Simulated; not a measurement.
We consider Cs2SnI6 (Fm-3m, No. 225), described by dielectric-dependent PBEsol hybrid (plane waves, PAW).

Settings: plane-wave cutoff 460 eV, 4×4×4 k mesh, Fermi–Dirac smearing 0.01 eV, exact-exchange fraction 0.192 as found, scalar-relativistic PAW data made under PBE.

Cell (measured lattice):

```
Cs2SnI6
1.0
    0.00000     5.81380     5.81380
    5.81380     0.00000     5.81380
    5.81380     5.81380     0.00000
I Cs Sn
6 2 1
Direct
  0.75464   0.24536   0.24536
  0.24536   0.75464   0.24536
  0.24536   0.75464   0.75464
  0.75464   0.24536   0.75464
  0.24536   0.24536   0.75464
  0.75464   0.75464   0.24536
  0.25000   0.25000   0.25000
  0.75000   0.75000   0.75000
  0.00000   0.00000   0.00000
```

Question: Predict the band gap.

Answer: 
- band gap = 1.15 eV (on the SCF k mesh)

Note: cell and atoms aren't relaxed at this level (pressure -0.2 GPa).

Spin–orbit coupling is not included; with these elements it can move the gap by several tenths of an eV or more.

Static lattice: no zero-point or thermal effects.

Cost on a shared machine: very roughly 13 core-minutes.
